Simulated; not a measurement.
Compare A (`C#CC(C)C`) with its isomer B (`C#CCCC`).

Gas-phase electronic energies from the program, PBE0-D4/def2-TZVP geometries. CCSD(T)/CBS adds triple-zeta CCSD(T) − MP2 to the extrapolated MP2 energy (def2 sets, frozen cores). DFT in def2-TZVPP. B3LYP here is the variant with VWN-RPA as its local correlation; programs differ in this. One conformer a species, not always the lowest.

**Question.** Which is lower in electronic energy at CCSD(T)/CBS, and by how much? (Estimate.)

**Answer.** The calculation gave: A, by 3.7 kJ/mol.

**Question.** Give E(B) − E(A) in kJ/mol with B3LYP-D4, HF/def2-TZVPP, LDA (SPW92), B3LYP, CCSD(T)/def2-SVP, r2SCAN-D4, PBE-D4. (Best estimate.)

**Answer.** The calculation gave: B3LYP-D4 2.3, HF/def2-TZVPP -0.2, LDA (SPW92) 2.0, B3LYP -0.2, CCSD(T)/def2-SVP 4.5, r2SCAN-D4 2.4, PBE-D4 1.8. None reverses the order clearly.

**Question.** Does the order hold for the free energy at 298.15 K (harmonic terms from PBE0-D4)? (An estimate is asked.)

**Answer.** The program gave: Yes: G(B) − G(A) = +3.7 kJ/mol, for one conformer each.

Largest T1 diagnostic: 0.010.

In def2-TZVPP, CCSD(T) changes the Hartree–Fock value by +4.2 kJ/mol (the triples alone add +0.9 kJ/mol) and MP2 changes it by +6.0 kJ/mol. Leaving LDA and LC-ωPBE aside and taking each functional with its dispersion term where it has one, the values, not all of them listed here, spread over 1.6 kJ/mol, from HSE06-D4 to revPBE-D4.

Wall-clock times of runs on species here (13 atoms): revPBE-D4/def2-TZVPP single point (2 runs), 2.1 to 2.2 s each; PBE0-D4/def2-TZVPP single point (2 runs), 2.7 to 2.8 s each; CCSD(T)/def2-SVP single point (2 runs), 6 s each; CCSD(T)/def2-TZVPP single point (2 runs), 2.9 to 3 min each. They ran on 4 threads of Arm Neoverse V1. The hosts were shared with other jobs. The program was a development build.
